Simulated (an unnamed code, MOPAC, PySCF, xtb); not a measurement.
Pair of molecules: HCl (SMILES Cl) (first 2 atoms) with H2S (SMILES S); geometry from B3LYP-D3(BJ)/def2-TZVP, rigid monomers moved along the line of their centres of mass till H2···S3 is 4.30 Å.
(charge 0, multiplicity 1):
```xyz
5

Cl     0.55359     0.18616    -0.62661
H      0.47257     0.34889     0.66054
S      0.13274     0.52603     4.94105
H     -0.99843    -0.19827     4.91822
H      0.90276    -0.56539     5.08440
```

| level | interaction energy (kcal/mol) | minus MP2/CBS(aug-cc-pV(T+d)Z, aug-cc-pV(Q+d)Z) + ΔCCSD(T)/aug-cc-pV(T+d)Z | cost |
|---|---|---|---|
| GFN-FF | -0.30 | 0.39 | - |
| AM1 | -0.35 | 0.34 | - |
| PM3 | -0.31 | 0.37 | - |
| PM6 | -0.45 | 0.24 | - |
| HF/6-31G* (no counterpoise) | -0.66 | 0.03 | - |
| PBE-D3(BJ)/def2-TZVPPD | -0.79 | -0.10 | ×1 |
| r2SCAN-D3(BJ)/def2-TZVPPD | -0.71 | -0.02 | ×2 |
| B3LYP/3-21G (no counterpoise) | -0.66 | 0.03 | - |
| B3LYP/6-31G* | -0.60 | 0.09 | - |
| B3LYP/LANL2DZ (no counterpoise) | -0.67 | 0.02 | - |
| B3LYP/def2-TZVPPD | -0.51 | 0.18 | ×1 |
| B3LYP-D4/def2-TZVPPD | -0.67 | 0.02 | ×1 |
| wB97M-V/def2-TZVPPD | -0.69 | 0.00 | ×4 |
| MP2/6-31G* | -0.70 | -0.01 | - |
| MP2/6-31G* (no counterpoise) | -0.75 | -0.06 | - |
| MP2/aug-cc-pV(D+d)Z | -0.75 | -0.06 | - |
| MP2/CBS(aug-cc-pV(T+d)Z, aug-cc-pV(Q+d)Z) | -0.73 | -0.04 | - |
| SCS-MP2/aug-cc-pV(Q+d)Z | -0.67 | 0.02 | - |
| CCSD/aug-cc-pV(D+d)Z | -0.68 | 0.01 | - |
| MP2/CBS(aug-cc-pV(T+d)Z, aug-cc-pV(Q+d)Z) + ΔCCSD(T)/aug-cc-pV(T+d)Z | -0.69 | 0.00 | ×30 |

 The comparison column counts from a level with limits of its own.

The rows run from -0.79 (PBE-D3(BJ)/def2-TZVPPD) to -0.30 kcal/mol (GFN-FF). The dispersion term adds -0.15 in B3LYP-D4.

Interaction energies are E(AB) − E(A) − E(B) at the monomers' geometry in the complex; basis-set methods are counterpoise corrected. Rows marked so take none.

Cores are frozen in the correlated methods. CBS: X⁻³ extrapolation of the correlation energy, Hartree–Fock from the larger set. Rows in 3-21G, 6-31G*, LANL2DZ carry no dispersion term and start afresh at each structure (6-31G* with six Cartesian d functions). MP2/6-31G* freezes PySCF's default core. LANL2DZ brings its own core potentials from Na on. The state that AM1, PM3, PM6 reach isn't checked.

The values were computed with the unnamed code (Gaussian basis) for Hartree–Fock, density functionals and correlated methods; MOPAC for AM1, PM3, PM6 (differences of heats of formation); PySCF for 3-21G rows, 6-31G* rows, LANL2DZ rows, the dispersion terms; xtb for the GFN methods. Each number belongs to the level named beside it.

Costs are rough ratios of core time to PBE/def2-TZVPPD (about 4 s over the structures, on one shared machine); a dash marks a level with no comparable run of its own.

The unnamed code is a first-principles code.
